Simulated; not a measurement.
System: SiO, charge 1, doublet. SiO+ (parent SMILES [Si]=O, doublet).
B3LYP-D3(BJ)/def2-TZVP minimum from the program:
```xyz
2

Si     0.0000     0.0000    -0.5538
O      0.0000     0.0000     0.9691
```
Charge +1, spin multiplicity 2.

Total energies in cc-pV(T+d)Z, 9 correlated electrons, 6 frozen orbitals. UHF or UKS for unpaired electrons; spin-orbit terms are left out. Cores are frozen in correlated methods. No relativity. The UHF reference of OSi+ (parent SMILES O=[Si], doublet) is spin-contaminated (<S^2> up to 0.05 over the pure value in the sets run). The determinant of OSi+ (parent SMILES O=[Si], doublet) is a saddle point of the SCF energy; a lower one exists, which strains HF and MP2. The spin of OSi+ (parent SMILES O=[Si], doublet) was assumed, and the state is the lowest of those compared at CCSD, though not at HF.

| method | program | energy (Eh) | minus CCSDT(Q) (mEh) |
|---|---|---|---|
| HF | unnamed code | -363.46174 | 320.32 |
| MP2 | unnamed code | -363.73493 | 47.13 |
| CCSD | unnamed code | -363.76245 | 19.61 |
| CCSD(T) | unnamed code | -363.77754 | 4.52 |
| CCSDT(Q) | unnamed code | -363.78206 | 0.00 |

Rough core times of the program's runs on a shared machine: CCSD(T) 60 s, CCSDT(Q) 3 min.
